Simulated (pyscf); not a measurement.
**Four-centre exchange: `[NH2][Ga]([Cl])[Cl]` + `[OH][SiH3]` → `[NH3]` + `[SiH3][O][Ga]([Cl])[Cl]`**

Gas phase, singlet surface, charge 0. Bonds broken: N1–Ga2, O7–H9. Bonds formed: N1–H9, Ga2–O7. Structures and frequencies: ωB97X-D3(BJ)/def2-SVP in PySCF.

Transition state (Å):

```xyz
12

N     -0.2882    -1.1484     1.1761
Ga    -1.4116    -0.3026    -0.1426
Cl    -1.3217    -1.0373    -2.1493
Cl    -3.2413     0.5437     0.6035
H      0.2508    -1.9636     0.8864
H     -0.7071    -1.3452     2.0845
O     -0.0058     1.0315     0.2451
Si    -0.1350     2.6761     0.6111
H      0.2450     0.1614     0.9300
H     -0.6906     2.8477     1.9815
H     -1.0320     3.2865    -0.4021
H      1.2210     3.2840     0.5449
```

One imaginary mode, 866i cm⁻¹; descent along it reached the two sides named, in the forms told below.

```csv
bond,change,reactant side (Å),saddle,product side
N1–Ga2,breaks,1.846,1.928,2.056
O7–H9,breaks,0.973,1.135,2.7
N1–H9,forms,2.429,1.435,1.023
Ga2–O7,forms,2.046,1.976,1.792
```

Electronic energies relative to the separated reactants (eV):

| level | barrier | reaction energy | reverse barrier |
|---|---|---|---|
| ωB97X-D3(BJ)/def2-TZVP | -0.66 | -0.29 | -0.37 |
| PBE/def2-TZVP | -0.54 | -0.21 | -0.33 |
| r²SCAN/def2-TZVP | -0.66 | -0.26 | -0.40 |
| B3LYP-D3(BJ)/def2-TZVP | -0.59 | -0.28 | -0.31 |
| PBE0-D3(BJ)/def2-TZVP | -0.66 | -0.24 | -0.42 |
| M06-2X/def2-TZVP | -0.70 | -0.27 | -0.43 |
| ωB97M-D3(BJ)/def2-TZVP | -0.55 | -0.24 | -0.31 |
| HF/def2-TZVP | -0.05 | -0.31 | 0.26 |

With ωB97M-D3(BJ)/def2-TZVP energies and thermal terms (ideal gas, 1 atm, RRHO with modes under 100 cm⁻¹ raised to 100, one conformer, R ln 2 for chiral ones without a mode under 150 cm⁻¹), in eV:

| T (K) | ΔH‡ | ΔG‡ | ΔH | ΔG |
|---|---|---|---|---|
| 298 | -0.58 | -0.02 | -0.21 | -0.16 |
| 600 | -0.57 | 0.54 | -0.22 | -0.11 |
| 900 | -0.55 | 1.10 | -0.23 | -0.05 |
| 1200 | -0.53 | 1.64 | -0.24 | +0.01 |

On the reactant side the descent ends in an adduct with a Ga–O contact, 0.87 eV under the separated species and 0.21 eV under the saddle at ωB97X-D3(BJ)/def2-TZVP. On the product side the descent ends in an adduct with a Ga–N contact, 1.54 eV under the separated species and 1.17 eV under the saddle at ωB97X-D3(BJ)/def2-TZVP. At ωB97X-D3(BJ), PBE, r²SCAN, B3LYP-D3(BJ), PBE0-D3(BJ), M06-2X, ωB97M-D3(BJ), HF the saddle lies under the separated reactants, which points to a path from their complex (located at ωB97X-D3(BJ) alone). At ωB97X-D3(BJ), PBE, r²SCAN, B3LYP-D3(BJ), PBE0-D3(BJ), M06-2X, ωB97M-D3(BJ) the saddle lies under the separated products, which points to a path from their complex (located at ωB97X-D3(BJ) alone). What is counted as formed (Ga–O) is already present as a longer contact in the reactant adduct; forming that adduct is a step of its own. What is counted as broken (Ga–N) persists as a longer contact in the product adduct; parting that adduct is a step of its own. One saddle was located; it need not be the lowest between these sides. Elements up to Kr have no core potential and no relativistic terms here.
